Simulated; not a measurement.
Species: C₃H₁₀OSi (charge 0, singlet). SMILES: COCC[SiH3]
Geometry from a B3LYP-D3(BJ)/def2-TZVP optimisation:
```
C
H 1 1.1000
H 1 1.1000 2 107.11
O 1 1.4167 2 109.61 3 118.84
C 4 1.4103 1 112.76 2 -58.64
H 5 1.0889 4 107.40 1 -180.00
H 5 1.0980 6 109.02 4 120.93
H 5 1.0980 6 109.02 7 118.15
C 1 1.5159 2 110.68 3 -120.74
H 9 1.0937 1 109.26 2 -178.85
H 9 1.0937 10 106.63 1 -117.96
Si 9 1.8823 10 108.68 11 -116.99
H 12 1.4819 9 109.88 10 57.84
H 12 1.4838 13 108.70 9 -121.21
H 12 1.4838 13 108.70 14 -117.57
```


Wanted: enthalpy of formation at 298 K (from the atomisation energy, B3LYP-D3(BJ)/def2-TZVP harmonic zero-point and thermal terms from the program, and the atoms' enthalpies of formation in the G2/97 table, which holds older values for B and Si; no spin-orbit terms, and no core term in the frozen-core levels), in kcal/mol. Correlated levels leave the core frozen unless marked. UHF or UKS for open shells. No spin-orbit coupling. No relativistic terms. The coupled-cluster limit lacks core correlation, which all-electron functionals hold. CBS(X,Y): correlation extrapolated as X^-3; Hartree-Fock from the larger set.

```json
[
 {"level": "HF/6-31G", "program": "unnamed code", "enthalpy of formation at 298 K (kcal/mol)": "371.5"},
 {"level": "HF/cc-pV(Q+d)Z", "program": "unnamed code", "enthalpy of formation at 298 K (kcal/mol)": "288.6"},
 {"level": "PBE-D4/def2-TZVPD", "program": "unnamed code + dftd4", "enthalpy of formation at 298 K (kcal/mol)": "-55.9"},
 {"level": "r2SCAN-D4/def2-TZVPD", "program": "unnamed code + dftd4", "enthalpy of formation at 298 K (kcal/mol)": "-41.4"},
 {"level": "PBE0/def2-TZVP", "program": "unnamed code", "enthalpy of formation at 298 K (kcal/mol)": "-34.9"},
 {"level": "r2SCAN0/def2-TZVPD", "program": "unnamed code", "enthalpy of formation at 298 K (kcal/mol)": "-25.9"},
 {"level": "HSE06-D4/def2-TZVPD", "program": "unnamed code + dftd4", "enthalpy of formation at 298 K (kcal/mol)": "-41.3"},
 {"level": "CAM-B3LYP-D3(BJ)/def2-TZVPD", "program": "unnamed code + dftd3", "enthalpy of formation at 298 K (kcal/mol)": "-47.3"},
 {"level": "MP2/aug-cc-pV(D+d)Z", "program": "unnamed code", "enthalpy of formation at 298 K (kcal/mol)": "29.1"},
 {"level": "RI-MP2/cc-pV(T+d)Z", "program": "unnamed code", "enthalpy of formation at 298 K (kcal/mol)": "-19.8"},
 {"level": "RI-MP2/cc-pV(Q+d)Z", "program": "unnamed code", "enthalpy of formation at 298 K (kcal/mol)": "-39.0"},
 {"level": "RI-MP2/CBS(cc-pV(T+d)Z,cc-pV(Q+d)Z)", "program": "unnamed code", "enthalpy of formation at 298 K (kcal/mol)": "-51.6"},
 {"level": "SCS-MP2/aug-cc-pV(D+d)Z", "program": "unnamed code", "enthalpy of formation at 298 K (kcal/mol)": "31.3"},
 {"level": "CCSD(T)/cc-pV(D+d)Z", "program": "unnamed code", "enthalpy of formation at 298 K (kcal/mol)": "51.2"},
 {"level": "CCSD(T)/CBS(cc-pV(T+d)Z,cc-pV(Q+d)Z)", "program": "unnamed code", "enthalpy of formation at 298 K (kcal/mol)": "-41.9"}
]
```
